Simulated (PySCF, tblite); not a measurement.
# C₅H₇N: deprotonation, NMR shifts, part 3 of 4

tblite 0.8.0 and PySCF 2.14.0. Atoms count from 0. The steps go on from the part before.

## 20. Harmonic vibrations with GFN2-xTB

Job settings and geometry (Å):

```
{"job": {"kind": "ir", "xc": "GFN2-xTB", "basis": "xTB"}, "charge": -1, "multiplicity": 1}
C      2.730348     0.283081     0.023859
N      1.558232    -0.069733    -0.377448
C      0.352594    -0.253053     0.092707
C     -0.462886    -1.308730     0.427257
C     -1.711077    -0.479065     0.479235
C     -0.825417     0.719430     0.076572
H      3.404183     0.286209    -0.914740
H     -0.301754    -2.355753     0.622340
H     -2.507194    -0.718121    -0.249122
H     -2.199655    -0.365858     1.462855
H     -1.062705     1.157214    -0.898615
H     -0.772350     1.524209     0.817342
```

What it wrote:

```text
mode    cm-1     km/mol
  1     122.5      3.73
  2     160.1      0.80
  3     258.6     14.03
  4     368.1     13.56
  5     424.9     17.98
  6     474.8      5.41
  7     635.0      3.37
  8     701.5      2.45
  9     824.7      0.30
 10     920.5      9.38
 11     998.9      2.51
 12    1010.4      0.53
 13    1039.5     23.77
 14    1046.3      0.73
 15    1149.3      0.58
 16    1151.0     14.76
 17    1195.7     24.87
 18    1221.1     16.23
 19    1249.5     10.36
 20    1297.1    213.80
 21    1473.6     77.02
 22    1484.9    206.55
 23    1524.5      9.24
 24    1818.8    383.86
 25    2217.3   1615.73
 26    2721.4    197.63
 27    2800.7    384.76
 28    2891.5    168.67
 29    2918.9    156.96
 30    3056.0    192.03
ZPE 234.211  H(298)-E 252.763  G(298)-E 157.226 kJ/mol  S 320.43 J/(mol K)
```

The strongest bands and the atoms that carry them (share of the mass-weighted mode):

```
cm⁻¹  km/mol                                atoms
1297   213.8                     H6 58 %, C0 20 %
1485   206.6  H9 15 %, H8 15 %, C2 12 %, H10 12 %
1819   383.9            N1 40 %, C2 40 %, C0 12 %
2217  1615.7                              H6 92 %
2721   197.6                     H8 56 %, H9 35 %
2801   384.8                     H9 58 %, H8 38 %
2892   168.7                   H11 45 %, H10 45 %
3056   192.0                              H7 92 %
```

## 21. Relaxing the molecule at PBE0-D3(BJ)/ma-def2-SVP

This step treats C5H6N−, `[CH-]=NC1=CCC1`.

The job, as its differences from that of step 20:

```diff
@@ -1,2 +1,2 @@
-{"job": {"kind": "ir", "xc": "GFN2-xTB", "basis": "xTB"}, "charge": -1, "multiplicity": 1}
+{"job": {"xc": "PBE0", "basis": "ma-def2-SVP", "d3": "d3bj", "grid": 1, "kind": "geom"}, "charge": -1, "multiplicity": 1}
 C      2.730348     0.283081     0.023859
```

What it wrote:

```text
step   0  E = -248.31072349  max force = 0.021499
step   1  E = -248.31363153  max force = 0.009312
step   2  E = -248.31415543  max force = 0.003681
step   3  E = -248.31431853  max force = 0.001977
step   4  E = -248.31435495  max force = 0.000481
step   5  E = -248.31436227  max force = 0.000296
optimisation converged
```

Run time: 48 s. Hardware: 1 thread of AMD EPYC 7R43, shared host; peak memory 0.56 GiB.

Along the way:

```
step  energy from step 0 (eV)  largest force component (eV/Å)
   0                   0.0000                          1.1055
   1                  -0.0791                          0.4788
   2                  -0.0934                          0.1893
   3                  -0.0978                          0.1017
   4                  -0.0988                          0.0247
   5                  -0.0990                          0.0152
```

Close pairs (by a distance rule), those that changed most:

```
  bond  before (Å)  after (Å)  change (Å)
 N1–C2       1.307      1.344      +0.037
 C0–H6       1.155      1.133      -0.023
 C3–H7       1.077      1.093      +0.016
 C4–C5       1.544      1.558      +0.014
 C3–C4       1.500      1.511      +0.011
 C0–N1       1.288      1.299      +0.011
C5–H11       1.095      1.105      +0.010
C5–H10       1.095      1.105      +0.010
```

The final coordinates are the input of the step that follows.

```
                         at the end point                 value
  point group (found at 0.08 Å tolerance)                    C1
rotational constants (GHz, main isotopes)  11.300, 2.513, 2.194
```

## 22. Single point (C₅H₆N−, [CH-]=NC1=CCC1, multiplicity 1): wB97X-D3(BJ)/ma-def2-SVP

Geometry: PBE0-D3(BJ)/ma-def2-SVP.

Job settings and geometry (Å):

```
{"job": {"kind": "sp", "xc": "wB97X", "basis": "ma-def2-SVP", "d3": "d3bj", "grid": 2}, "charge": -1, "multiplicity": 1}
C      2.659342     0.147337     0.315039
N      1.588641     0.029799    -0.410800
C      0.326992    -0.215839    -0.018249
C     -0.437259    -1.291324     0.350839
C     -1.723725    -0.500511     0.402024
C     -0.859932     0.730196    -0.004525
H      3.520060     0.300667    -0.405429
H     -0.203928    -2.345262     0.524742
H     -2.508413    -0.757040    -0.341183
H     -2.221978    -0.406966     1.387431
H     -1.114978     1.187315    -0.977459
H     -0.791129     1.530903     0.754445
```

What it wrote:

```text
coarse grid: 10216 points
cycle   1  E = -248.6385759223  dE =  9.778e-01  |g| = 3.614e-01  |ddm| = 5.663e+00
cycle   2  E = -248.6730015529  dE = -3.443e-02  |g| = 2.688e-01  |ddm| = 2.395e+00
cycle   3  E = -248.6900115019  dE = -1.701e-02  |g| = 6.476e-02  |ddm| = 5.580e-01
cycle   4  E = -248.6910009987  dE = -9.895e-04  |g| = 3.628e-02  |ddm| = 2.517e-01
cycle   5  E = -248.6913922568  dE = -3.913e-04  |g| = 7.448e-03  |ddm| = 2.650e-01
cycle   6  E = -248.6914432359  dE = -5.098e-05  |g| = 3.874e-03  |ddm| = 1.810e-01
cycle   7  E = -248.6914573918  dE = -1.416e-05  |g| = 1.481e-03  |ddm| = 1.113e-01
cycle   8  E = -248.6914625395  dE = -5.148e-06  |g| = 4.012e-04  |ddm| = 1.139e-01
final grid: 99264 points
cycle   9  E = -248.7169910566  dE = -1.182e-05  |g| = 1.703e-03  |ddm| = 7.010e-02
cycle  10  E = -248.7169916736  dE = -6.171e-07  |g| = 1.328e-03  |ddm| = 1.446e-02
cycle  11  E = -248.7169920942  dE = -4.206e-07  |g| = 2.300e-04  |ddm| = 3.048e-03
cycle  12  E = -248.7169921253  dE = -3.113e-08  |g| = 2.087e-04  |ddm| = 3.698e-03
cycle  13  E = -248.7169921398  dE = -1.446e-08  |g| = 4.089e-05  |ddm| = 1.051e-03
cycle  14  E = -248.7169921427  dE = -2.928e-09  |g| = 2.861e-05  |ddm| = 7.713e-04
converged SCF energy = -248.7169921427
```

Run time: 8 s. Hardware: 1 thread of AMD EPYC 7R43, shared host; peak memory 0.58 GiB.

## 23. Single point (C5H6N radical): wB97X-D3(BJ)/ma-def2-SVP

Geometry: PBE0-D3(BJ)/ma-def2-SVP, that of another charge or spin state.

The job, as its differences from that of step 22:

```diff
@@ -1,2 +1,2 @@
-{"job": {"kind": "sp", "xc": "wB97X", "basis": "ma-def2-SVP", "d3": "d3bj", "grid": 2}, "charge": -1, "multiplicity": 1}
+{"job": {"kind": "sp", "xc": "wB97X", "basis": "ma-def2-SVP", "d3": "d3bj", "grid": 2}, "charge": 0, "multiplicity": 2}
 C      2.659342     0.147337     0.315039
```

What it wrote:

```text
final grid: 99264 points
cycle   1  E = -248.6531776784  dE = -3.382e-02  |g| = 1.654e-01  |ddm| = 1.372e+00
cycle   2  E = -248.6607641667  dE = -7.586e-03  |g| = 1.249e-01  |ddm| = 4.598e-01
cycle   3  E = -248.6692082904  dE = -8.444e-03  |g| = 2.358e-02  |ddm| = 1.951e-01
cycle   4  E = -248.6695910927  dE = -3.828e-04  |g| = 8.609e-03  |ddm| = 5.351e-02
cycle   5  E = -248.6697463496  dE = -1.553e-04  |g| = 7.187e-03  |ddm| = 4.236e-02
cycle   6  E = -248.6698101601  dE = -6.381e-05  |g| = 2.143e-03  |ddm| = 2.532e-02
cycle   7  E = -248.6698321342  dE = -2.197e-05  |g| = 1.556e-03  |ddm| = 1.261e-02
cycle   8  E = -248.6698405833  dE = -8.449e-06  |g| = 8.991e-04  |ddm| = 7.716e-03
cycle   9  E = -248.6698446268  dE = -4.043e-06  |g| = 4.605e-04  |ddm| = 5.870e-03
cycle  10  E = -248.6698457728  dE = -1.146e-06  |g| = 2.566e-04  |ddm| = 3.223e-03
cycle  11  E = -248.6698461509  dE = -3.781e-07  |g| = 1.509e-04  |ddm| = 1.829e-03
cycle  12  E = -248.6698462790  dE = -1.281e-07  |g| = 9.765e-05  |ddm| = 8.966e-04
cycle  13  E = -248.6698463430  dE = -6.403e-08  |g| = 4.992e-05  |ddm| = 7.717e-04
cycle  14  E = -248.6698463583  dE = -1.522e-08  |g| = 2.880e-05  |ddm| = 4.047e-04
cycle  15  E = -248.6698463612  dE = -2.974e-09  |g| = 2.129e-05  |ddm| = 2.058e-04
converged SCF energy = -248.6698463612
```

Wall time 22 s (1 thread of AMD EPYC 7R43, shared host); peak memory 0.6 GiB.

## 24. Single point (C₅H₆N−, [CH-]=NC1=CCC1, multiplicity 1): wB97X-D3(BJ)/ma-def2-SVP in diethylether

Geometry: PBE0-D3(BJ)/ma-def2-SVP.

The job, as its differences from that of step 23:

```diff
@@ -1,2 +1,2 @@
-{"job": {"kind": "sp", "xc": "wB97X", "basis": "ma-def2-SVP", "d3": "d3bj", "grid": 2}, "charge": 0, "multiplicity": 2}
+{"job": {"kind": "sp", "xc": "wB97X", "basis": "ma-def2-SVP", "d3": "d3bj", "grid": 2, "solvent": "diethylether"}, "charge": -1, "multiplicity": 1}
 C      2.659342     0.147337     0.315039
```

What it wrote:

```text
final grid: 99264 points
cycle   1  E = -248.7896009911  dE = -2.277e-03  |g| = 2.984e-02  |ddm| = 1.598e+00
cycle   2  E = -248.7898937214  dE = -2.927e-04  |g| = 2.125e-02  |ddm| = 4.172e-01
cycle   3  E = -248.7900354002  dE = -1.417e-04  |g| = 6.884e-03  |ddm| = 1.117e-01
cycle   4  E = -248.7900645658  dE = -2.917e-05  |g| = 3.506e-03  |ddm| = 1.009e-01
cycle   5  E = -248.7900752881  dE = -1.072e-05  |g| = 9.690e-04  |ddm| = 6.174e-02
cycle   6  E = -248.7900765065  dE = -1.218e-06  |g| = 5.759e-04  |ddm| = 8.261e-03
cycle   7  E = -248.7900768413  dE = -3.348e-07  |g| = 1.291e-04  |ddm| = 5.222e-03
cycle   8  E = -248.7900768755  dE = -3.424e-08  |g| = 5.200e-05  |ddm| = 3.939e-03
cycle   9  E = -248.7900768821  dE = -6.540e-09  |g| = 2.642e-05  |ddm| = 1.380e-03
converged SCF energy = -248.7900768821
```

Run time: 10 s. Hardware: 1 thread of AMD EPYC 7R43, shared host; peak memory 0.65 GiB.

## 25. Geometry optimisation with GFN2-xTB

This step treats C₅H₆N−, `C=NC1=[C-]CC1`.

Job settings and geometry (Å):

```
{"job": {"kind": "relax", "xc": "GFN2-xTB", "basis": "xTB"}, "charge": -1, "multiplicity": 1}
C      2.319800     0.591400    -0.460700
N      1.682600    -0.469500    -0.178500
C      0.356300    -0.433100     0.095500
C     -0.548600    -1.371700     0.408800
C     -1.711300    -0.430400     0.492300
C     -0.703800     0.688700     0.083800
H      1.802300     1.586500    -0.540200
H      3.393700     0.574600    -0.649100
H     -2.496500    -0.609500    -0.261400
H     -2.187700    -0.301500     1.475600
H     -0.889400     1.167500    -0.887900
H     -0.562300     1.468600     0.854000
```

What it wrote:

```text
step      E/eV     max force
  0    -454.70877    5.233
  1    -454.95066    1.938
  2    -454.99893    0.634
  3    -455.02045    0.363
  4    -455.03125    0.290
  5    -455.03849    0.205
  6    -455.04175    0.138
  7    -455.04377    0.120
  8    -455.04485    0.091
  9    -455.04549    0.097
 10    -455.04586    0.053
 11    -455.04612    0.036
 12    -455.04631    0.034
 13    -455.04641    0.022
 14    -455.04645    0.016
 15    -455.04648    0.014
 16    -455.04650    0.014
 17    -455.04651    0.008
```

Relaxation path:

```
step  energy from step 0 (eV)  largest force (eV/Å)
   0                   0.0000                5.2329
   1                  -0.2419                1.9378
   2                  -0.2902                0.6337
   3                  -0.3117                0.3634
   4                  -0.3225                0.2901
   5                  -0.3297                0.2046
   6                  -0.3330                0.1384
   7                  -0.3350                0.1201
   8                  -0.3361                0.0905
   9                  -0.3367                0.0969
  10                  -0.3371                0.0525
  11                  -0.3373                0.0365
  12                  -0.3375                0.0339
  13                  -0.3376                0.0221
  14                  -0.3377                0.0163
  15                  -0.3377                0.0142
  16                  -0.3377                0.0145
  17                  -0.3377                0.0083
```

Close pairs (by a distance rule), those that changed most:

```
 bond  before (Å)  after (Å)  change (Å)
C3–C4       1.498      1.572      +0.074
C2–C3       1.341      1.398      +0.057
C0–H6       1.124      1.101      -0.023
C2–C5       1.543      1.520      -0.023
C4–C5       1.560      1.541      -0.019
N1–C2       1.355      1.345      -0.010
C0–N1       1.269      1.277      +0.007
C4–H8       1.103      1.098      -0.005
```

The next job starts from the end point, and lists it.

## 26. Harmonic vibrations with GFN2-xTB

Job settings and geometry (Å):

```
{"job": {"kind": "ir", "xc": "GFN2-xTB", "basis": "xTB"}, "charge": -1, "multiplicity": 1}
C      2.288883     0.622941    -0.461370
N      1.650092    -0.440154    -0.158565
C      0.328331    -0.450077     0.091442
C     -0.540569    -1.488218     0.439372
C     -1.694941    -0.421383     0.473565
C     -0.688609     0.680253     0.088899
H      1.850679     1.628811    -0.552848
H      3.356585     0.553580    -0.648115
H     -2.492602    -0.582777    -0.263431
H     -2.163819    -0.282362     1.456563
H     -0.884997     1.170418    -0.878878
H     -0.553955     1.470554     0.845689
```

What it wrote:

```text
mode    cm-1     km/mol
  1     142.8      0.37
  2     202.1      3.00
  3     219.4      2.50
  4     363.1      4.78
  5     517.8      2.07
  6     672.9      7.94
  7     677.9      0.00
  8     766.5      1.83
  9     777.6      5.89
 10     873.2     18.00
 11     906.4      0.27
 12     957.4     46.78
 13    1009.0      0.50
 14    1024.0      1.51
 15    1105.9      2.98
 16    1166.7      0.01
 17    1185.2      6.38
 18    1212.4     24.99
 19    1279.7     93.32
 20    1429.8      3.39
 21    1466.1     54.43
 22    1477.8    157.06
 23    1493.5     48.54
 24    1588.1     64.79
 25    2769.5    180.05
 26    2781.1    110.71
 27    2825.4    240.34
 28    2855.2    276.63
 29    2884.1    311.30
 30    2968.5    181.78
ZPE 236.856  H(298)-E 254.813  G(298)-E 160.510 kJ/mol  S 316.29 J/(mol K)
```

The strongest bands and the atoms that carry them (share of the mass-weighted mode):

```
cm⁻¹  km/mol                                 atoms
1280    93.3             C2 39 %, N1 16 %, C3 14 %
1478   157.1  C2 18 %, H11 15 %, H10 15 %, H9 13 %
2770   180.1                               H6 90 %
2781   110.7                    H10 43 %, H11 43 %
2825   240.3                    H11 47 %, H10 47 %
2855   276.6                      H8 43 %, H9 43 %
2884   311.3                      H9 48 %, H8 47 %
2968   181.8                               H7 92 %
```

## 27. Geometry optimisation at PBE0-D3(BJ)/ma-def2-SVP

This step treats C5H6N−, `C=NC1=[C-]CC1`.

The job, as its differences from that of step 26:

```diff
@@ -1,2 +1,2 @@
-{"job": {"kind": "ir", "xc": "GFN2-xTB", "basis": "xTB"}, "charge": -1, "multiplicity": 1}
+{"job": {"xc": "PBE0", "basis": "ma-def2-SVP", "d3": "d3bj", "grid": 1, "kind": "geom"}, "charge": -1, "multiplicity": 1}
 C      2.288883     0.622941    -0.461370
```

What it wrote:

```text
step   0  E = -248.30910066  max force = 0.031206
step   1  E = -248.31098256  max force = 0.002035
step   2  E = -248.31099926  max force = 0.000221
step   3  E = -248.31099935  max force = 0.000096
optimisation converged
```

Wall time 32 s (1 thread of AMD EPYC 7R43, shared host); peak memory 0.55 GiB.

The steps of the relaxation:

```
step  energy from step 0 (eV)  largest force component (eV/Å)
   0                   0.0000                          1.6047
   1                  -0.0512                          0.1046
   2                  -0.0517                          0.0114
   3                  -0.0517                          0.0049
```

Distances of close pairs at the start and the end, largest changes first:

```
  bond  before (Å)  after (Å)  change (Å)
 N1–C2       1.345      1.375      +0.029
 C3–C4       1.572      1.554      -0.019
 C2–C3       1.398      1.384      -0.014
 C0–H7       1.086      1.100      +0.014
 C4–H9       1.098      1.108      +0.010
 C4–H8       1.098      1.108      +0.010
C5–H11       1.102      1.111      +0.009
C5–H10       1.102      1.111      +0.009
```

The next job starts from the end point, and lists it.

```
                         at the end point                 value
  point group (found at 0.08 Å tolerance)                    Cs
rotational constants (GHz, main isotopes)  10.664, 2.753, 2.251
```

## 28. Single point (C5H6N−, C=NC1=[C-]CC1, multiplicity 1): wB97X-D3(BJ)/ma-def2-SVP

Geometry: PBE0-D3(BJ)/ma-def2-SVP.

Job settings and geometry (Å):

```
{"job": {"kind": "sp", "xc": "wB97X", "basis": "ma-def2-SVP", "d3": "d3bj", "grid": 2}, "charge": -1, "multiplicity": 1}
C      2.281136     0.577357    -0.457510
N      1.653549    -0.497718    -0.157539
C      0.303188    -0.466504     0.097262
C     -0.577270    -1.478682     0.435884
C     -1.686434    -0.391187     0.467863
C     -0.662177     0.705825     0.086423
H      1.788506     1.568427    -0.528635
H      3.362041     0.540136    -0.658936
H     -2.501618    -0.546092    -0.266515
H     -2.168782    -0.257431     1.456449
H     -0.832567     1.211833    -0.888119
H     -0.499374     1.502949     0.843364
```

What it wrote:

```text
coarse grid: 10216 points
cycle   1  E = -248.5753372152  dE =  9.939e-01  |g| = 5.489e-01  |ddm| = 4.460e+00
cycle   2  E = -248.5768156868  dE = -1.478e-03  |g| = 6.387e-01  |ddm| = 9.582e+00
cycle   3  E = -248.6850090638  dE = -1.082e-01  |g| = 5.117e-02  |ddm| = 7.040e+00
cycle   4  E = -248.6860972153  dE = -1.088e-03  |g| = 3.351e-02  |ddm| = 6.655e-01
cycle   5  E = -248.6864343522  dE = -3.371e-04  |g| = 1.181e-02  |ddm| = 2.534e-01
cycle   6  E = -248.6864854679  dE = -5.112e-05  |g| = 4.844e-03  |ddm| = 1.653e-01
cycle   7  E = -248.6864961046  dE = -1.064e-05  |g| = 1.648e-03  |ddm| = 9.496e-02
cycle   8  E = -248.6864976525  dE = -1.548e-06  |g| = 4.867e-04  |ddm| = 5.182e-02
final grid: 99264 points
cycle   9  E = -248.7121621816  dE = -1.153e-05  |g| = 1.711e-03  |ddm| = 3.136e-02
cycle  10  E = -248.7121626804  dE = -4.988e-07  |g| = 1.381e-03  |ddm| = 1.565e-02
cycle  11  E = -248.7121631542  dE = -4.737e-07  |g| = 2.369e-04  |ddm| = 3.862e-03
cycle  12  E = -248.7121631724  dE = -1.821e-08  |g| = 1.611e-04  |ddm| = 2.538e-03
cycle  13  E = -248.7121631800  dE = -7.606e-09  |g| = 2.728e-05  |ddm| = 1.468e-03
converged SCF energy = -248.7121631800
```

Run time: 7.5 s. Hardware: 1 thread of AMD EPYC 7R43, shared host; peak memory 0.58 GiB.

## 29. Single point (C₅H₆N−, C=NC1=[C-]CC1, multiplicity 1): wB97X-D3(BJ)/ma-def2-SVP in diethylether

Geometry: PBE0-D3(BJ)/ma-def2-SVP.

The job, as its differences from that of step 28:

```diff
@@ -1,2 +1,2 @@
-{"job": {"kind": "sp", "xc": "wB97X", "basis": "ma-def2-SVP", "d3": "d3bj", "grid": 2}, "charge": -1, "multiplicity": 1}
+{"job": {"kind": "sp", "xc": "wB97X", "basis": "ma-def2-SVP", "d3": "d3bj", "grid": 2, "solvent": "diethylether"}, "charge": -1, "multiplicity": 1}
 C      2.281136     0.577357    -0.457510
```

What it wrote:

```text
final grid: 99264 points
cycle   1  E = -248.7866998623  dE = -3.128e-03  |g| = 4.992e-02  |ddm| = 2.482e+00
cycle   2  E = -248.7870314345  dE = -3.316e-04  |g| = 4.545e-02  |ddm| = 1.000e+00
cycle   3  E = -248.7875886777  dE = -5.572e-04  |g| = 7.776e-03  |ddm| = 2.510e-01
cycle   4  E = -248.7876360590  dE = -4.738e-05  |g| = 3.897e-03  |ddm| = 3.282e-01
cycle   5  E = -248.7876484132  dE = -1.235e-05  |g| = 1.446e-03  |ddm| = 1.212e-01
cycle   6  E = -248.7876504569  dE = -2.044e-06  |g| = 7.242e-04  |ddm| = 1.256e-02
cycle   7  E = -248.7876508930  dE = -4.361e-07  |g| = 1.626e-04  |ddm| = 2.237e-02
cycle   8  E = -248.7876509245  dE = -3.149e-08  |g| = 6.836e-05  |ddm| = 1.372e-02
cycle   9  E = -248.7876509268  dE = -2.337e-09  |g| = 2.213e-05  |ddm| = 2.382e-03
converged SCF energy = -248.7876509268
```

Run time: 9.6 s. Hardware: 1 thread of AMD EPYC 7R43, shared host; peak memory 0.67 GiB.

(Part 3 of 4 ends here.)
